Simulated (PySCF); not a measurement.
Gas-phase reaction: H₃SiOCH₃ + 4 C₃H₄ (propyne) = CH₃SiH + O + 3 C₄H₆ (cyclic)

Computed with PySCF (xtb for GFN2) and rigid-rotor harmonic-oscillator thermochemistry at 1 bar. † marks an energy on the PBE0/def2-TZVP geometry and frequencies; other levels use their own. Open shells (unrestricted): O (multiplicity 3); the rest are closed-shell singlets. GFN2 has no spin-polarisation term. Spin-orbit splitting is ignored; it lowers the true energy and changes the entropy of O. CH₃SiH: computed as isolated molecules; such fragments, hydroxides, amides, oligomers or adducts are transient or little studied in the gas.

HF/def2-TZVP† gives ΔH°(298 K) = 318 kJ.

Task: What do GFN2-xTB, ωB97M-V/def2-TZVP†, r2SCAN/def2-TZVP† give?

Result: GFN2-xTB: 808 kJ; ωB97M-V/def2-TZVP†: 417 kJ; r2SCAN/def2-TZVP†: 427 kJ. For scale, ΔH°(298 K) is 318 kJ at this level, 417 kJ at ωB97M-V/def2-TZVP†, and runs from 236 to 808 kJ over the 20 levels computed.
